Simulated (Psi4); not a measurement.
**TPSS/cc-pVDZ (sweep point 1) run of HSClO2 (SMILES O=[SH](=O)Cl)**

Aim: the vertical electron affinity of HSClO2 at TPSS/cc-pVDZ (sweep point 1), from 2 runs. 

Program for the calculation: Psi4 1.11.

## (1) The structure to begin with

HSClO2: 5 atoms, total charge 0, spin state singlet. As SMILES, `O=[SH](=O)Cl`. The shape is that of a GFN2-xTB optimisation.

Bond lengths: O1–S2 1.420 Å, S2–O3 1.420 Å, S2–Cl4 2.041 Å, S2–H5 1.399 Å. Angles: O1–S2–O3 121.1°, O1–S2–Cl4 109.2°, O3–S2–Cl4 109.1°, O1–S2–H5 107.8°, O3–S2–H5 107.8°, Cl4–S2–H5 99.9°.

## (2) The energy at TPSS/cc-pVDZ (sweep point 1)

Input file job.in:

```
memory 1600 MB

molecule m {
  0 1
  O      0.148470    -1.060370     1.066830
  S      0.154100    -0.104110     0.017010
  O      0.880580    -0.334830    -1.181260
  Cl    -1.770220     0.385150    -0.453590
  H      0.587070     1.114160     0.551020
  symmetry c1
}

set puream true
set scf_type pk
set dft_radial_points 99
set dft_spherical_points 590

energy("tpss/cc-pVDZ")
```

Started as:

```sh
$ psi4 job.in job.out -n 1
```

job.out:

```text
[...]
  Running in c1 symmetry.
[...]
  Nuclear repulsion =  243.413549884226597
[...]
  Multiplicity = 1
[...]
  Nalpha       = 25
  Nbeta        = 25
[...]
    Number of basis functions: 69
[...]
   @RKS iter   1: -1009.10503024844104    7.12819e-01   1.31667e-02 ADIIS/DIIS
[...]
   @RKS iter  10: -1009.41823802327349   -2.62995e-08   5.78488e-07 DIIS
[...]
    Orbital Energies [Eh]
    ---------------------
    Doubly Occupied:
       1A   -101.032739     2A    -88.630378     3A    -18.931895
       4A    -18.931775     5A     -9.274377     6A     -7.973343
       7A     -7.054502     8A     -7.043755     9A     -7.043206
      10A     -5.953675    11A     -5.952848    12A     -5.950776
      13A     -1.096597    14A     -0.992196    15A     -0.821781
      16A     -0.640953    17A     -0.519976    18A     -0.474668
      19A     -0.441612    20A     -0.344886    21A     -0.341241
      22A     -0.321495    23A     -0.314903    24A     -0.310014
      25A     -0.286552
[...]
  @RKS Final Energy: -1009.41823802327349
   => Energetics <=
    Nuclear Repulsion Energy =            243.4135498842265974
    One-Electron Energy =               -1875.4555141543187347
    Two-Electron Energy =                 694.3201697975991920
    DFT Exchange-Correlation Energy =     -71.6964435507805007
    Empirical Dispersion Energy =           0.0000000000000000
    VV10 Nonlocal Energy =                  0.0000000000000000
    Total Energy =                      -1009.4182380232734886
[...]
 Multipole Moments:
 ------------------------------------------------------------------------------------
     Multipole            Electronic (a.u.)      Nuclear  (a.u.)        Total (a.u.)
 ------------------------------------------------------------------------------------
 L = 1.  Multiply by 2.5417464519 to convert [e a0] to [Debye]
 Dipole X            :         -2.1811154            2.2030738            0.0219584
 Dipole Y            :          0.1408774            0.6888796            0.8297570
 Dipole Z            :         -0.6655306            0.9413303            0.2757997
 Magnitude           :                                                    0.8746681
[...]
```

It took 18 s on 1 thread of Intel Xeon 6975P-C (Granite Rapids), shared host; peak memory 0.97 GiB.

## (3) The doublet anion

Input file clho2s.inp:

```
memory 1600 mb

molecule {
  -1 2
  O      0.148470    -1.060370     1.066830
  S      0.154100    -0.104110     0.017010
  O      0.880580    -0.334830    -1.181260
  Cl    -1.770220     0.385150    -0.453590
  H      0.587070     1.114160     0.551020
  symmetry c1
}

set {
  basis cc-pVDZ
  reference uks
  puream true
  scf_type pk
  dft_radial_points 99
  dft_spherical_points 590
  maxiter 150
}

energy('tpss')
```

Started as:

```sh
$ psi4 clho2s.inp clho2s.out -n 1
```

clho2s.out:

```text
[...]
  Running in c1 symmetry.
[...]
  Nuclear repulsion =  243.413549884226597
[...]
  Multiplicity = 2
[...]
  Nalpha       = 26
  Nbeta        = 25
[...]
    Number of basis functions: 69
[...]
   @UKS iter   1: -1009.04152909039385    7.76320e-01   1.37046e-02 DIIS/ADIIS
[...]
   @UKS iter  12: -1009.39595609910373   -3.58000e-09   4.09682e-07 DIIS
[...]
   @S^2 Observed:                7.531093673E-01
[...]
    Orbital Energies [Eh]
    ---------------------
    Alpha Occupied:
       1A   -100.760390     2A    -88.319233     3A    -18.678274
       4A    -18.678222     5A     -9.001364     6A     -7.673596
       7A     -6.779539     8A     -6.772282     9A     -6.771854
      10A     -5.653440    11A     -5.651961    12A     -5.650254
      13A     -0.844695    14A     -0.744096    15A     -0.558102
      16A     -0.382518    17A     -0.266514    18A     -0.231815
      19A     -0.202403    20A     -0.101171    21A     -0.098386
      22A     -0.075352    23A     -0.073716    24A     -0.065417
      25A     -0.044761    26A      0.139859
    Alpha Virtual:
[...]
  @UKS Final Energy: -1009.39595609910373
   => Energetics <=
    Nuclear Repulsion Energy =            243.4135498842265974
    One-Electron Energy =               -1888.6324516548775136
    Two-Electron Energy =                 707.9035620880889610
    DFT Exchange-Correlation Energy =     -72.0806164165417158
    Empirical Dispersion Energy =           0.0000000000000000
    VV10 Nonlocal Energy =                  0.0000000000000000
    Total Energy =                      -1009.3959560991037279
[...]
 Multipole Moments:
 ------------------------------------------------------------------------------------
     Multipole            Electronic (a.u.)      Nuclear  (a.u.)        Total (a.u.)
 ------------------------------------------------------------------------------------
 L = 1.  Multiply by 2.5417464519 to convert [e a0] to [Debye]
 Dipole X            :         -2.2023959            2.2030738            0.0006779
 Dipole Y            :         -0.7280739            0.6888796           -0.0391943
 Dipole Z            :         -0.9529451            0.9413303           -0.0116148
 Magnitude           :                                                    0.0408847
[...]
```

Run time: 30 s. Hardware: 1 thread of Intel Xeon 6975P-C (Granite Rapids), shared host; peak memory 0.98 GiB.

## (4) Results

Level: TPSS/cc-pVDZ (sweep point 1).

| quantity | value |
| --- | --- |
| singlet HSClO2: total energy | -1009.41824 Eh |
| singlet HSClO2: dipole moment | 2.22 D |
| singlet HSClO2: HOMO energy | -7.80 eV |
| singlet HSClO2: LUMO energy | -2.65 eV |
| singlet HSClO2: HOMO–LUMO gap | 5.15 eV |
| doublet anion: total energy | -1009.39596 Eh |
| doublet anion: HOMO energy (highest over α and β) | 3.81 eV |
| doublet anion: LUMO energy (lowest over α and β) | 4.91 eV |
| doublet anion: ⟨S²⟩ | 0.753 |
| vertical electron affinity (to the doublet anion) | -0.606 eV |

In words: The anion lies 0.61 eV (58.5 kJ/mol) above the neutral: the electron isn't bound at this level, and such a value depends on the basis. Without diffuse functions anions come out too high. The HOMO (doublet anion) lies at positive energy, 3.81 eV, as semi-local functionals often give for anions; only total energies tell whether the electron is bound.
